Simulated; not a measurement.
in.yaml

```yaml
crystal:
  periodic: [false, false, false]
  atoms:
    - {symbol: C, position_ang: [0.000000, 0.000000, 1.634633]}
    - {symbol: B, position_ang: [0.000000, 0.000000, -0.213367]}
    - {symbol: O, position_ang: [0.000000, 0.000000, -1.421267]}
basis:
  gaussian: {orbitals: cc-pVDZ}
magnetization: {spin_polarized: false, initial_magnetization: 1}
correlation: {method: ccsd_t, electrons: valence, diis_vectors: 12}
scf: {lower_state_search: full}
```

```sh
$ dft run in.yaml --threads 1 --pin off --events-out ev --progress --plain --max-ram 2393MiB
```

Log:

```
393 factors; integrals over basis functions are off by at most 7.9e-4 eV
mean field evaluation 1: about -3729.7704 eV, gradient 4.4e1 eV
mean field evaluation 2: about -3729.7727 eV, gradient 4.4e1 eV
mean field evaluation 4: about -3734.8356 eV, gradient 1.1e1 eV
mean field evaluation 8: about -3735.4382 eV, gradient 2.8e-1 eV
mean field evaluation 16: about -3735.4056 eV, gradient 2.7e0 eV
mean field evaluation 32: about -3731.1939 eV, gradient 8.9e0 eV
mean field evaluation 64: about -3735.4292 eV, gradient 7.9e-1 eV
mean field evaluation 96: about -3735.4385 eV, gradient 1.4e-4 eV
mean field evaluation 128: about -3735.4385 eV, gradient 2.9e-4 eV
mean field evaluation 160: about -3732.4014 eV, gradient 5.6e-1 eV
mean field evaluation 192: about -3735.4386 eV, gradient 1.4e-1 eV
mean field evaluation 224: about -3730.2742 eV, gradient 1.8e-3 eV
mean field evaluation 256: about -3729.4384 eV, gradient 5.5e-3 eV
mean field evaluation 288: about -3727.8520 eV, gradient 7.2e0 eV
mean field -3735.43845581 eV, -137.2748312798 hartree, gradient 1.6e-6 eV, S^2 0.750000; 8 other end points of the search recorded, 0 dependent functions left out
mean field evaluation 320: about -3735.6610 eV, gradient 5.3e-3 eV
mean field evaluation 352: about -3734.3029 eV, gradient 3.0e-4 eV
determinant -3735.43845581 eV, -137.2748312798 hartree, with singles and doubles -3745.26652578 eV, -137.6360061895 hartree
determinant -3732.41084797 eV, -137.1635687438 hartree, with singles and doubles -3742.27042743 eV, -137.5259016061 hartree
3 core orbitals not correlated: weight in the atoms' cores, before any rotation towards them, 1.000 or more for the frozen orbitals, at most 0.000 for the correlated occupied ones
reference -3735.43845581 eV, -137.2748312798 hartree; 7, 6 occupied and 32, 33 virtual orbitals, 393 factors
second order -9.05173099 eV of doubles, -0.06771809 eV of singles
cycle   1  -9.82975609 eV  change   -1.7e-3 eV  update   2.0e-3
cycle   2  -9.82936276 eV  change    3.9e-4 eV  update   1.4e-3
cycle   3  -9.82951692 eV  change   -1.5e-4 eV  update   9.0e-4
cycle   4  -9.83014849 eV  change   -6.3e-4 eV  update   2.1e-4
cycle   5  -9.83070783 eV  change   -5.6e-4 eV  update   9.9e-5
cycle   6  -9.83070430 eV  change    3.5e-6 eV  update   4.2e-5
cycle   7  -9.83070885 eV  change   -4.5e-6 eV  update   2.4e-5
cycle   8  -9.83070160 eV  change    7.3e-6 eV  update   9.7e-6
cycle   9  -9.83068770 eV  change    1.4e-5 eV  update   4.1e-6
perturbative correction -0.36025092 eV, -0.0132389771 hartree
Total energy: -3745.62939442 eV, -137.6493413663 hartree
```

Ran on 1 thread of Intel Xeon Platinum 8488C, shared host: 2 s wall, 0.15 GiB peak host memory.
